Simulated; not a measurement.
1T (CdI2-type) HfS2, treated with r²SCAN+rVV10 (plane waves, PAW).

Run with plane-wave cutoff 600 eV, 12×12×8 k mesh (along the axes of the cell as run), finite displacements, scalar-relativistic PAW data made under PBE.

Computed at the level's own relaxed cell.

Harmonic phonon frequencies (cm⁻¹; i marks an imaginary mode; at Γ without the LO shift):

```
q point                        frequencies
-------  ---------------------------------
Γ            0 0 0 158 158 264 264 310 335
M        60 83 153 217 251 266 286 312 337
A         23 23 45 163 163 262 262 327 334
```

No imaginary mode appears at these points.
